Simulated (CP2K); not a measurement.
# C3H6F2 (1,3-difluoropropane) at GFN1-xTB

Aim: the energy change on altering one bond length of C3H6F2 (1,3-difluoropropane) at GFN1-xTB, from 2 runs. 

The calculation is run with CP2K 2026.2.

4 further runs of the same task are left out: 2 that didn't finish, 2 set aside as unsound or not needed.

**1. The system as given**

C3H6F2: 11 atoms, total charge 0, spin state singlet. SMILES: `FCCCF`. The shape is that of a PBE0-D4/def2-TZVP optimisation. This is one conformer, not always the lowest.

Bond lengths: F1–C2 1.383 Å, C2–C3 1.509 Å, C3–C4 1.507 Å, C4–F5 1.386 Å, C2–H6 1.096 Å, C2–H7 1.093 Å, C3–H8 1.093 Å, C3–H9 1.095 Å, C4–H10 1.095 Å, C4–H11 1.093 Å. Some angles: F1–C2–C3 109.8°, C2–C3–C4 112.4°, C3–C4–F5 110.3°, F1–C2–H6 107.7°, F1–C2–H7 107.9°, C3–C2–H6 111.1°, C3–C2–H7 111.3°, C2–C3–H8 109.6°, C2–C3–H9 109.3°, C4–C3–H8 109.6°.

**2. The energy at GFN1-xTB**

Contents of calc.inp:

```
&FORCE_EVAL
 METHOD QUICKSTEP
 &DFT
  &QS
   METHOD XTB
   EPS_DEFAULT 1.0E-10
   &XTB
    GFN_TYPE TBLITE
    &TBLITE
     METHOD GFN1
    &END
    CHECK_ATOMIC_CHARGES F
   &END
  &END
  &POISSON
   PERIODIC NONE
   POISSON_SOLVER ANALYTIC
  &END
  &SCF
   SCF_GUESS ATOMIC
   EPS_SCF 1.0E-06
   MAX_SCF 150
   ADDED_MOS 2
   &DIAGONALIZATION
    ALGORITHM STANDARD
   &END
   &MIXING
    METHOD DIRECT_P_MIXING
    ALPHA 0.4
   &END
   &SMEAR ON
    METHOD FERMI_DIRAC
    ELECTRONIC_TEMPERATURE [K] 300
   &END
  &END
  &PRINT
   &MOMENTS
    PERIODIC F
    REFERENCE COM
    MAX_MOMENT 1
   &END
   &MO ON
    ENERGIES T
    OCCUPATION_NUMBERS T
    NDIGITS 6
    &EACH
     QS_SCF 0
    &END
    ADD_LAST NUMERIC
   &END
   &HIRSHFELD OFF
   &END
  &END
 &END
 &SUBSYS
  &CELL
   ABC 11.9 11.6 10.9
   PERIODIC NONE
  &END
  &COORD
   F     -1.964400     1.432700    -0.107100
   C     -0.715300     1.000700     0.300600
   C     -0.375000    -0.298800    -0.387800
   C      0.967500    -0.838200     0.034700
   F      1.975600     0.040200    -0.331200
   H     -0.744500     0.875300     1.388600
   H      0.008000     1.781800     0.054100
   H     -0.388200    -0.154300    -1.471600
   H     -1.138100    -1.046200    -0.147100
   H      1.026200    -0.968100     1.120800
   H      1.173400    -1.798000    -0.445900
  &END
  &TOPOLOGY
   &CENTER_COORDINATES
   &END
  &END
 &END
&END

&GLOBAL
 PROJECT calc
 RUN_TYPE ENERGY
 PRINT_LEVEL MEDIUM
&END
```

The run is started by

```
$ OMP_NUM_THREADS=1 cp2k.psmp calc.inp > calc.out
```

Log (excerpt; [...] marks lines left out):

```text
CP2K| version string:                                       CP2K version 2026.2
[...]
 GLOBAL| Method name                                                        CP2K
[...]
 GLOBAL| Run type                                                         ENERGY
[...]
                             - Atoms:                                         11
[...]
                             - Spherical basis functions:                     32
[...]
 Number of electrons:                                                         32
[...]
  *** SCF run converged in    10 steps ***
[...]
  Fermi energy:                                                -0.17527075993660
[...]
 TB_DIPOLE| Moment [Debye]          0.22569860      -2.01178931       0.92591480
 TB_DIPOLE| Derivative [a.u.]       0.00000000       0.00000000       0.00000000
[...]
 ENERGY| Total FORCE_EVAL ( QS ) energy [hartree]            -19.868811896011643
[...]
```

Run time: 0.22 s. Hardware: 1 thread of Arm Neoverse V2, shared host.

**3. The distorted shape at the same level**

Contents of job.inp:

```
&GLOBAL
  PROJECT_NAME job
  RUN_TYPE ENERGY
  PRINT_LEVEL MEDIUM
&END GLOBAL

&FORCE_EVAL
  METHOD QS
  &DFT
    CHARGE 0
    MULTIPLICITY 1
    ! Quickstep
    &QS
      METHOD XTB
      EPS_DEFAULT 1.0E-10
      &XTB
        GFN_TYPE TBLITE
        &TBLITE
          METHOD GFN1
        &END TBLITE
        CHECK_ATOMIC_CHARGES F
      &END XTB
    &END QS
    ! isolated system
    &POISSON
      PERIODIC NONE
      POISSON_SOLVER ANALYTIC
    &END POISSON
    &SCF
      SCF_GUESS ATOMIC
      EPS_SCF 1.0E-06
      MAX_SCF 150
      ADDED_MOS 2
      &DIAGONALIZATION
        ALGORITHM STANDARD
      &END DIAGONALIZATION
      &MIXING
        METHOD DIRECT_P_MIXING
        ALPHA 0.4
      &END MIXING
      &SMEAR ON
        METHOD FERMI_DIRAC
        ELECTRONIC_TEMPERATURE [K] 300
      &END SMEAR
    &END SCF
    ! extra output
    &PRINT
      &MOMENTS
        PERIODIC F
        REFERENCE COM
        MAX_MOMENT 1
      &END MOMENTS
      &MO ON
        ENERGIES T
        OCCUPATION_NUMBERS T
        NDIGITS 6
        &EACH
          QS_SCF 0
        &END EACH
        ADD_LAST NUMERIC
      &END MO
      &HIRSHFELD OFF
      &END HIRSHFELD
    &END PRINT
  &END DFT
  &SUBSYS
    &CELL
      ABC [angstrom] 12 11.8 11
      PERIODIC NONE
    &END CELL
    &COORD
      F     -2.015456     1.627666    -0.003818
      C     -0.766356     1.195666     0.403882
      C     -0.375000    -0.298800    -0.387800
      C      0.967500    -0.838200     0.034700
      F      1.975600     0.040200    -0.331200
      H     -0.795556     1.070266     1.491882
      H     -0.043056     1.976766     0.157382
      H     -0.388200    -0.154300    -1.471600
      H     -1.138100    -1.046200    -0.147100
      H      1.026200    -0.968100     1.120800
      H      1.173400    -1.798000    -0.445900
    &END COORD
    &TOPOLOGY
      &CENTER_COORDINATES
      &END CENTER_COORDINATES
    &END TOPOLOGY
  &END SUBSYS
&END FORCE_EVAL
```

The run is started by

```
$ OMP_NUM_THREADS=1 cp2k.psmp job.inp > job.out
```

Log (excerpt; [...] marks lines left out):

```text
CP2K| version string:                                       CP2K version 2026.2
[...]
 GLOBAL| Method name                                                        CP2K
[...]
 GLOBAL| Run type                                                         ENERGY
[...]
                             - Atoms:                                         11
[...]
                             - Spherical basis functions:                     32
[...]
 Number of electrons:                                                         32
[...]
  *** SCF run converged in    10 steps ***
[...]
  Fermi energy:                                                -0.18799167399008
[...]
 TB_DIPOLE| Moment [Debye]          0.16302525      -1.95945411       0.93927352
 TB_DIPOLE| Derivative [a.u.]       0.00000000       0.00000000       0.00000000
[...]
 ENERGY| Total FORCE_EVAL ( QS ) energy [hartree]            -19.851245724982849
[...]
```

It took 0.22 s on 1 thread of Arm Neoverse V2, shared host.

**4. What came out**

At GFN1-xTB:

| quantity | value |
| --- | --- |
| first shape: total energy | -19.86881 Eh |
| first shape: dipole moment (from atomic charges alone) | 2.23 D |
| first shape: HOMO energy | -13.23 eV |
| first shape: LUMO energy | -3.89 eV |
| first shape: HOMO–LUMO gap | 9.34 eV |
| distorted shape: total energy | -19.85125 Eh |
| distorted shape: dipole moment (from atomic charges alone) | 2.18 D |
| distorted shape: HOMO energy | -13.04 eV |
| distorted shape: LUMO energy | -4.24 eV |
| distorted shape: HOMO–LUMO gap | 8.80 eV |
| energy change with the C2–C3 bond stretched from 1.509 to 1.736 Å | 0.478 eV |

**Reading.** With the C2–C3 bond stretched from 1.509 to 1.736 Å the energy rises by 0.48 eV (11.0 kcal/mol). The first shape isn't relaxed at this level, so the change isn't measured from a minimum. The dipole (first shape) comes from point charges on the atoms alone, without atomic dipoles, so it is partial. The dipole (distorted shape) comes from point charges on the atoms alone, without atomic dipoles, so it is partial.
